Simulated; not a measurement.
Born–Oppenheimer molecular dynamics of CH₇BS (10 atoms, charge 0, multiplicity 1). It starts at the highest image of a converged band. Of that band: Beside the main top the profile has a ripple of under 15 meV (maxima at images 2, 4), which may be a very shallow well or noise. A vibrational analysis at the climbing image gives one clearly imaginary mode, 780i cm⁻¹: a first-order saddle point.

The calculation used an electronic-structure code, RKS PBE-D4/6-31G*.

| Quantity | Value |
| --- | --- |
| ensemble | NVE (velocity Verlet) |
| time step | 0.5 fs |
| steps asked | 200 |
| starting velocities drawn for | 300 K |
| seed | 9954 |

First frame:

```xyz
10
Properties=species:S:1:pos:R:3
B -0.006 -0.337 0.216
C -0.061 0.022 1.908
H -0.986 -0.245 2.448
H 0.815 -0.217 2.535
H -0.064 1.117 1.768
H 1.055 0.029 -0.220
H -1.047 -0.008 -0.288
S 0.134 -2.407 0.042
H -1.187 -2.684 0.212
H 0.070 -1.310 1.221
```

How far do the bonds stretch over the last three quarters of this one trajectory? (Pairs bonded in most of those frames.)


```csv
bond,mean (Å),spread (Å),shortest,longest
B1–C2,1.588,0.060,1.49,1.69
B1–H6,1.211,0.013,1.19,1.23
B1–H7,1.213,0.013,1.19,1.24
C2–H3,1.104,0.011,1.08,1.12
C2–H4,1.108,0.038,1.05,1.17
C2–H5,1.113,0.021,1.08,1.16
S8–H9,1.360,0.013,1.34,1.39
S8–H10,1.377,0.022,1.33,1.43
```

Pairs bonded in part of these frames only: B1–S8 19 %.

Mean temperature of the second half: 386 K. The conserved energy stayed within 0.18 meV per atom of its start (net change 0.03 meV per atom), so the integration is sound. A run of 0.1 ps of so small a system gives no equilibrium averages. The orbitals stay closed-shell, which can raise the energy where a bond breaks towards radicals; this wasn't checked here.

Time of the run: 5.9 min on 1 thread of Arm Neoverse V1, with other jobs on the host, peak memory 0.11 GiB.
